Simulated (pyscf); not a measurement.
`[OH][SiH]([F])[F]` + `[H][H]` → `[OH][SiH2][F]` + `[FH]` (four-centre exchange; singlet surface; F–Si, H–H broken, H–Si, F–H formed). Structures and frequencies: ωB97X-D3(BJ)/def2-SVP in PySCF. Energies in kcal/mol from the separated reactants.

```
level                   barrier  reaction energy
----------------------  -------  ---------------
PBE/def2-TZVP              53.1            +33.7
r²SCAN/def2-TZVP              …                …
PBE0-D3(BJ)/def2-TZVP      56.7            +33.2
M06-2X/def2-TZVP              …            +37.3
ωB97M-D3(BJ)/def2-TZVP     60.1            +34.9
HF/def2-TZVP               79.2            +34.3
```

Task: Fill in the missing entries.

Result: 
- r²SCAN/def2-TZVP, barrier: 57.2
- r²SCAN/def2-TZVP, reaction energy: +37.0
- M06-2X/def2-TZVP, barrier: 63.9

The functionals in the table span 10.8 kcal/mol in this barrier, from PBE to M06-2X. The same reactants have a lower exit, to F–SiH₂–F + H₂O (barrier +54.7 kcal/mol at ωB97M-D3(BJ)/def2-TZVP, against +60.1 kcal/mol here). This is the saddle that the search found; another between the same sides may lie lower.
